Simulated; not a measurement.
The input, for the program:

```yaml
crystal:
  periodic: [false, false, false]
  atoms:
    - {symbol: Ge, position_ang: [0.000000, 0.014036, 0.310508]}
    - {symbol: C, position_ang: [0.000000, -0.136900, -1.670999]}
    - {symbol: H, position_ang: [0.000000, 0.619772, -2.465821]}
basis:
  gaussian: {orbitals: def2-mTZVP}
magnetization: {spin_polarized: true, initial_magnetization: 3}
correlation: {method: bccd, electrons: outside_noble_gas}
scf: {lower_state_search: off}
```

```sh
$ dft run in.yaml --threads 1 --pin off --events-out ev --progress --plain --max-ram 2393MiB
```

Output:

```
these checks for a lower state are left out or cut short: stability, starts, cluster_reference, orbital_swaps, neighbouring_geometries, increment
548 factors; integrals over basis functions are off by at most 1.2e-3 eV
mean field evaluation 1: about -57514.7716 eV, gradient 1.1e1 eV
mean field evaluation 2: about -57514.7730 eV, gradient 1.1e1 eV
mean field evaluation 4: about -57516.0884 eV, gradient 2.6e0 eV
mean field evaluation 8: about -57516.3241 eV, gradient 2.1e-1 eV
mean field -57516.32569656 eV, -2113.6859833827 hartree, gradient 4.4e-6 eV, S^2 3.778255; 0 other end points of the search recorded, 0 dependent functions left out
15 core orbitals not correlated: weight in the atoms' cores, before any rotation towards them, 0.999 or more for the frozen orbitals, at most 0.001 for the correlated occupied ones
reference -57516.32569656 eV, -2113.6859833827 hartree; 6, 3 occupied and 37, 40 virtual orbitals, 548 factors
second order -3.75021231 eV of doubles, -0.00000000 eV of singles
cycle   1  -4.31556071 eV  change   -5.7e-1 eV  update   6.9e-2
cycle   2  -4.56100860 eV  change   -2.5e-1 eV  update   3.2e-2
cycle   3  -4.58313740 eV  change   -2.2e-2 eV  update   1.6e-2
cycle   4  -4.58191084 eV  change    1.2e-3 eV  update   9.3e-3
cycle   5  -4.58252122 eV  change   -6.1e-4 eV  update   5.3e-3
cycle   6  -4.58177224 eV  change    7.5e-4 eV  update   2.5e-3
cycle   7  -4.58109129 eV  change    6.8e-4 eV  update   1.3e-3
cycle   8  -4.58165211 eV  change   -5.6e-4 eV  update   6.3e-4
cycle   9  -4.58132378 eV  change    3.3e-4 eV  update   2.6e-4
cycle  10  -4.58137772 eV  change   -5.4e-5 eV  update   1.2e-4
cycle  11  -4.58138489 eV  change   -7.2e-6 eV  update   5.6e-5
cycle  12  -4.58138704 eV  change   -2.1e-6 eV  update   1.8e-5
cycle  13  -4.58137488 eV  change    1.2e-5 eV  update   7.8e-6
cycle  14  -4.58137178 eV  change    3.1e-6 eV  update   2.8e-6
Total energy: -57520.90706834 eV, -2113.8543456903 hartree
Checks for a lower state left out: stability, starts, cluster_reference, orbital_swaps, neighbouring_geometries, increment
```

Ran on 1 thread of Arm Neoverse V2, shared host: 1.1 s wall, 0.17 GiB peak host memory.
